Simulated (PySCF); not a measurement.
Gas-phase reaction: 2 SiH4 + C4H8 (1-butene) + F2 + C2H2 (acetylene) ⇌ 2 (CH3)3SiF

Energies from PySCF, thermal terms from the rigid-rotor harmonic-oscillator model, ideal gas at 1 bar. S°(298 K) at PBE0/def2-TZVP differs from the NASA 1993 table for C4H8 (1-butene) (-15 J/mol/K); whether the harmonic model or the table's entry is off was not settled. † marks an energy on the PBE0/def2-TZVP geometry and frequencies; other levels use their own. MP2 and CCSD(T) freeze the core. All species are closed-shell singlets. MP2 isn't extrapolated to the basis-set limit; its ΔH°(298 K) is -1379.8 kJ in def2-SVP and -1467.4 kJ in def2-TZVPP. CCSD(T) isn't extrapolated to the basis-set limit. The harmonic model lacks anharmonicity and excited electronic states, which grow with temperature; levels with a mode under 35 cm⁻¹ are left out. Internal rotation in C4H8 (1-butene), (CH3)3SiF is treated as a harmonic vibration of one conformer, which makes the entropy rough.

| level | ΔE electronic, kJ | ΔH°(298 K), kJ | ΔS°(298 K), J/K | ΔG°(600 K), kJ |
|---|---|---|---|---|
| BLYP/def2-TZVP† | -1349 | -1286 | -399 | -1050 |
| CCSD(T)/def2-SVP† | -1370 | -1308 | -399 | -1071 |
| HF/def2-TZVP† | -1453 | -1391 | -399 | -1154 |
| M06-2X/def2-TZVP† | -1520 | -1458 | -399 | -1221 |
| MP2/def2-TZVPP† | -1530 | -1467 | -399 | -1230 |
| PBE/def2-SVP | -1407 | -1346 | -397 | -1110 |
| PBE/def2-TZVP† | -1438 | -1376 | -399 | -1139 |
| PBE0/def2-SVP† | -1474 | -1411 | -399 | -1174 |
| PBE0/def2-TZVP | -1503 | -1441 | -399 | -1204 |
| ωB97M-V/def2-TZVP† | -1500 | -1438 | -399 | -1201 |
ΔH° is lowest at MP2/def2-TZVPP† and highest at BLYP/def2-TZVP†. No reference value is set beside these.
